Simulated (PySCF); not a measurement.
Predicted microwave data (PBE0/pcSseg-1 in PySCF (dipole) on a GFN2-xTB geometry, gas phase) for one isomer of C3H5N:

* Rotational constants: A = 27854, B = 5237, C = 4666 MHz
* Dipole components: |μa| = 3.64 D, |μb| = 1.28 D, |μc| = 0.00 D
* Inertial defect: -6.34 u·Å²
* κ: -0.95

Question: Which structure is it? (One computed conformer of each.)
A. `[C-]#[N+]CC`
B. `[CH:1]#[C:2][CH2:3][NH2:4]` with C2–C3–N4–H 59° and -59° (propargylamine)

Answer: A. It is [C-]#[N+]CC, a near-prolate asymmetric top, point group Cs. The candidates at the same level (rigid rotor, commonest isotopes):

```csv
SMILES,A (MHz),B (MHz),C (MHz),μa (D),μb (D),μc (D),Δ (u·Å²),point group,rotor
C#CCN,28306,4786,4299,0.58,0.56,0.00,-5.88,Cs,near-prolate asymmetric top
[C-]#[N+]CC,27854,5237,4666,3.64,1.28,0.00,-6.34,Cs,near-prolate asymmetric top
```

`C#CCN` has B 9 % too low. In the right answer the mirror of this Cs structure is the ab plane, so μc vanishes by symmetry. No structure here is proved a minimum.

Of two timed runs behind this (PBE0/pcSseg-1 NMR shielding; inputs of 9 atoms), the shorter needed 3.6 s of wall time and the longer 14 s, on one thread (processor not recorded).
